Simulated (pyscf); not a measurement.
**Four-centre exchange: disiloxane (H₃Si–O–SiH₃) + trifluoromethyl (F–C•(F)–F) → F–SiH₃ + F–C•(F)–O–SiH₃**

Gas phase, doublet surface, charge 0. Bonds broken: Si1–O5, C2–F13. Bonds formed: Si1–F13, C2–O5. Optimised with ωB97X-D3(BJ)/def2-SVP in PySCF.

Transition state (Å):

```xyz
13

Si     0.6440     0.7648    -0.5789
C     -0.3637    -1.5065     0.8280
F     -0.1779    -2.0681     1.9790
F     -1.4519    -1.9444     0.3168
O     -0.5251     0.4051     0.6992
Si    -1.4186     1.5722     1.5490
H      2.0774     0.6753    -0.2055
H      0.2075     0.5548    -1.9818
H      0.3962     2.2610    -0.4245
H     -2.2489     0.7804     2.4984
H     -2.2900     2.3348     0.6193
H     -0.5104     2.4778     2.2974
F      0.7742    -1.2782    -0.6052
```

One imaginary mode, 491i cm⁻¹; descent along it reached the two sides named.

```tsv
bond	change	reactant side (Å)	saddle	product side
Si1–O5	breaks	1.663	1.769	3.1
C2–F13	breaks	1.320	1.844	2.9
Si1–F13	forms	3.2	2.047	1.630
C2–O5	forms	3.0	1.923	1.336
```

Electronic energies relative to the separated reactants (kJ/mol):

```csv
level,barrier,reaction energy,reverse barrier
ωB97X-D3(BJ)/def2-TZVP,261.6,-36.5,298.1
PBE/def2-TZVP,226.6,-41.6,268.2
r²SCAN/def2-TZVP,243.9,-38.6,282.5
B3LYP-D3(BJ)/def2-TZVP,250.7,-40.4,291.1
PBE0-D3(BJ)/def2-TZVP,262.9,-37.5,300.4
M06-2X/def2-TZVP,278.3,-40.8,319.0
ωB97M-D3(BJ)/def2-TZVP,258.7,-39.9,298.6
HF/def2-TZVP,396.1,-32.4,428.5
```

With ωB97M-D3(BJ)/def2-TZVP energies and thermal terms (ideal gas, 1 atm, RRHO with modes under 100 cm⁻¹ raised to 100, one conformer, R ln 2 for chiral ones without a mode under 150 cm⁻¹), in kJ/mol:

```
T (K)    ΔH‡    ΔG‡     ΔH     ΔG
-----  -----  -----  -----  -----
298    256.8  307.5  -39.8  -36.5
600    260.5  357.3  -39.5  -33.2
900    263.8  405.0  -39.5  -30.0
1200   266.8  451.5  -39.5  -26.9
```

From the product side, O=C(F)–F + SiH₃• + F–SiH₃ lies, by one bond made or cut, 204.7 kJ/mol under this saddle at ωB97M-D3(BJ)/def2-TZVP. The same reactants have a lower exit, to F–C(F)(F)–SiH₂–O–SiH₃ + H• (barrier +74.0 kJ/mol at ωB97M-D3(BJ)/def2-TZVP, against +258.7 kJ/mol here). One saddle was located; it need not be the lowest between these sides.
